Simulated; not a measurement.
Input (PBE0/def2-TZVP):

Input:
```yaml
crystal:
  periodic: [false, false, false]
  atoms:
    - {symbol: C, position_ang: [-0.05597168, 1.17374823, -0.34374154]}
    - {symbol: O, position_ang: [-0.24944197, 0.11586462, 0.47547716]}
    - {symbol: C, position_ang: [0.18257024, -1.13520039, -0.03911133]}
    - {symbol: H, position_ang: [0.70352290, 1.10180967, -1.11412819]}
    - {symbol: H, position_ang: [-0.33963666, 2.12104925, 0.08788748]}
    - {symbol: H, position_ang: [0.00612759, -1.87648924, 0.73690867]}
    - {symbol: H, position_ang: [-0.38403480, -1.39909118, -0.93654013]}
    - {symbol: H, position_ang: [1.24996536, -1.10548243, -0.28082782]}
basis:
  gaussian:
    orbitals: def2-TZVP
hamiltonian:
  xc: {name: PBE0}
magnetization: {spin_polarized: true, initial_magnetization: 1}
```

End of the output:

```
integrals: 0.03 GiB planned
731 factors; their error is unknown
mean field: 0.46 GiB planned
mean field evaluation 1: about -4193.3371 eV, gradient 2.9e1 eV
mean field evaluation 2: about -4193.1268 eV, gradient 3.0e1 eV
mean field evaluation 4: about -4197.1900 eV, gradient 1.7e0 eV
mean field evaluation 8: about -4197.1992 eV, gradient 4.4e-2 eV
mean field evaluation 16: about -4197.1992 eV, gradient 3.7e-5 eV
mean field -4197.19921155 eV, -154.2442260607 hartree, gradient 3.7e-5 eV, S^2 0.754311; 0 other end points of the search recorded, 0 dependent functions left out
reference -4197.19923791 eV, -154.2442270295 hartree; 13, 12 occupied and 110, 111 virtual orbitals, 731 factors
Total energy: -4197.19923791 eV, -154.2442270295 hartree
```
